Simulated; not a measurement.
Input file:

```yaml
crystal:
  periodic: [false, false, false]
  atoms:
    - {symbol: B, position_ang: [-0.015433, -0.009008, 1.280840]}
    - {symbol: C, position_ang: [-0.016266, -0.025151, -0.083712]}
    - {symbol: H, position_ang: [0.031698, 0.034159, -1.197128]}
basis:
  gaussian: {orbitals: STO-3G}
magnetization: {spin_polarized: true, initial_magnetization: 2}
correlation: {method: ccsd, electrons: valence}
```

```sh
$ dft run in.yaml --threads 1 --pin off --events-out ev --progress --plain --max-ram 2393MiB
```

The program prints:

```
139 factors; integrals over basis functions are off by at most 7.0e-5 eV
mean field evaluation 1: about -1688.2599 eV, gradient 8.3e0 eV
mean field evaluation 2: about -1688.2726 eV, gradient 8.3e0 eV
mean field evaluation 4: about -1689.2691 eV, gradient 2.5e0 eV
mean field evaluation 8: about -1689.7555 eV, gradient 5.6e-1 eV
mean field evaluation 16: about -1690.1522 eV, gradient 2.7e0 eV
mean field evaluation 32: about -1689.8037 eV, gradient 4.1e-1 eV
mean field evaluation 64: about -1689.8962 eV, gradient 3.5e-1 eV
mean field evaluation 96: about -1689.6908 eV, gradient 1.8e0 eV
mean field evaluation 128: about -1690.0191 eV, gradient 1.5e0 eV
mean field evaluation 160: about -1689.2410 eV, gradient 5.7e0 eV
mean field evaluation 192: about -1690.3917 eV, gradient 2.3e-2 eV
mean field evaluation 224: about -1690.3936 eV, gradient 1.3e-2 eV
mean field evaluation 256: about -1684.5671 eV, gradient 1.4e1 eV
mean field evaluation 288: about -1690.3912 eV, gradient 1.7e-2 eV
mean field evaluation 320: about -1690.3498 eV, gradient 6.0e-1 eV
mean field evaluation 352: about -1678.0315 eV, gradient 5.2e-1 eV
mean field evaluation 384: about -1689.1886 eV, gradient 1.3e-2 eV
mean field evaluation 416: about -1674.9169 eV, gradient 8.0e0 eV
mean field evaluation 448: about -1690.3852 eV, gradient 4.3e-1 eV
mean field evaluation 480: about -1677.9576 eV, gradient 7.7e-4 eV
mean field evaluation 512: about -1689.1885 eV, gradient 6.1e-2 eV
mean field evaluation 544: about -1679.3444 eV, gradient 1.3e1 eV
mean field -1690.39334992 eV, -62.1208098198 hartree, gradient 1.4e-6 eV, S^2 2.169797; 14 other end points of the search recorded, 0 dependent functions left out
determinant -1690.39334992 eV, -62.1208098198 hartree, with singles and doubles -1693.33272156 eV, -62.2288297351 hartree
determinant -1690.39073414 eV, -62.1207136918 hartree, with singles and doubles -1693.33131678 eV, -62.2287781104 hartree
determinant -1689.18859559 eV, -62.0765359149 hartree, with singles and doubles -1691.36813415 eV, -62.1566324796 hartree
determinant -1684.91992480 eV, -61.9196651566 hartree, with singles and doubles -1686.52210169 eV, -61.9785440715 hartree
determinant -1690.39334992 eV, -62.1208098198 hartree, with singles and doubles -1693.33880461 eV, -62.2290532830 hartree
determinant -1690.39073414 eV, -62.1207136918 hartree, with singles and doubles -1693.33734712 eV, -62.2289997213 hartree
2 core orbitals not correlated: weight in the atoms' cores, before any rotation towards them, 1.000 or more for the frozen orbitals, at most 0.000 for the correlated occupied ones
reference -1690.39334992 eV, -62.1208098198 hartree; 5, 3 occupied and 4, 6 virtual orbitals, 139 factors
second order -2.07571399 eV of doubles, -0.00000000 eV of singles
cycle   1  -2.94545569 eV  change   -1.0e-6 eV  update   5.1e-6
WARN: the results are in doubt because among natural orbitals full CI differs from the method by -0.102 eV
Total energy: -1693.33880561 eV, -62.2290533199 hartree
In doubt: among natural orbitals full CI differs from the method by -0.102 eV
```

The T1 diagnostic is 0.050.

Ran on 1 thread of Arm Neoverse V1, shared host: 0.73 s wall, 0.18 GiB peak host memory.
